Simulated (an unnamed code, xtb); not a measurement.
**Two isomers of C5H8+**

Structure a is the doublet with the links of `[CH2+]/C=C/[CH]C` and structure b is the doublet with the links of `[CH2+]/C=C\[CH]C`. Both are isolated ions in the gas phase, relaxed with BLYP-D3(BJ)/def2-SVP; the shapes shown needn't be the lowest conformers.

a (Å):

```xyz
13

C     0.9243   -1.7041    2.3446
C    -0.0296   -1.3812    1.3791
C     0.3257   -0.9100    0.0890
C    -0.6392   -0.5851   -0.8837
C    -0.3427   -0.0938   -2.2357
H     0.6260   -2.0682    3.3395
H     2.0019   -1.6033    2.1368
H    -1.0988   -1.4949    1.6238
H     1.3937   -0.7939   -0.1618
H    -1.7024   -0.7100   -0.6080
H    -0.8279   -0.7626   -2.9895
H    -0.8706    0.8779   -2.4032
H     0.7338    0.0132   -2.4575
```

b (Å):

```yaml
atoms:
  - { symbol: C, position_ang: [0.3156, 0.7193, 1.3412] }
  - { symbol: C, position_ang: [0.7008, 0.9996, 0.0314] }
  - { symbol: C, position_ang: [0.2395, 0.3303, -1.1428] }
  - { symbol: C, position_ang: [-0.6858, -0.7288, -1.1754] }
  - { symbol: C, position_ang: [-1.1412, -1.3960, -2.4029] }
  - { symbol: H, position_ang: [0.7336, 1.2990, 2.1783] }
  - { symbol: H, position_ang: [-0.4053, -0.0727, 1.5953] }
  - { symbol: H, position_ang: [1.4292, 1.8115, -0.1248] }
  - { symbol: H, position_ang: [0.6473, 0.6789, -2.1057] }
  - { symbol: H, position_ang: [-1.1090, -1.0961, -0.2243] }
  - { symbol: H, position_ang: [-0.9533, -2.4956, -2.3217] }
  - { symbol: H, position_ang: [-0.6932, -0.9992, -3.3310] }
  - { symbol: H, position_ang: [-2.2572, -1.3476, -2.4610] }
```

Task: Which of the two would you expect CCSD(T)/def2-SVP electronic energies to favour?

Result: Structure a; the calculation gives E(b) − E(a) = +15.4 kJ/mol.

The same difference at several levels:

| level | geometry | E(b) − E(a) (kJ/mol) | departure from the last row (kJ/mol) | job, with rough time for the two |
| --- | --- | --- | --- | --- |
| GFN2-xTB | GFN2-xTB | +11.1 | −4.3 | optimisation |
| HF/STO-3G | GFN2-xTB | +13.9 | −1.4 | single point, 0.38 s |
| r2SCAN-D4/def2-SVP | GFN2-xTB | +15.4 | +0.1 | single point, 7.2 s |
| BLYP-D3(BJ)/def2-SVP | BLYP-D3(BJ)/def2-SVP | +13.8 | −1.5 | optimisation, 46 s |
| HF/def2-SVP | BLYP-D3(BJ)/def2-SVP | +17.3 | +1.9 | part of the CCSD(T) run |
| MP2/def2-SVP | BLYP-D3(BJ)/def2-SVP | +17.6 | +2.2 | part of the CCSD(T) run |
| CCSD(T)/def2-SVP | BLYP-D3(BJ)/def2-SVP | +15.4 |  | single point, 88 s |

As drawn, both hold the same kinds of bond in the same numbers.

The levels shown agree on the order. The largest departure from CCSD(T)/def2-SVP is that of GFN2-xTB, 4.3 kJ/mol. MP2 in a larger basis moves the difference by 0.0 kJ/mol, a step that isn't added because spin contamination makes open-shell MP2 unreliable in this search.

With harmonic frequencies from BLYP-D3(BJ)/def2-SVP (ideal gas, rigid rotor, one conformer each, 298.15 K, 1 atm): the zero-point term adds +0.1 kJ/mol; ΔH is +15.5 and ΔG +14.9 kJ/mol.

Open shells are spin-unrestricted, with notable spin contamination under HF/STO-3G, HF/def2-SVP, MP2/def2-SVP, CCSD(T)/def2-SVP. The correlated steps freeze 5 core orbitals. Codes used: unnamed code, xtb 6.7.1; the last row on 2 threads of Arm Neoverse V1 on a shared host.
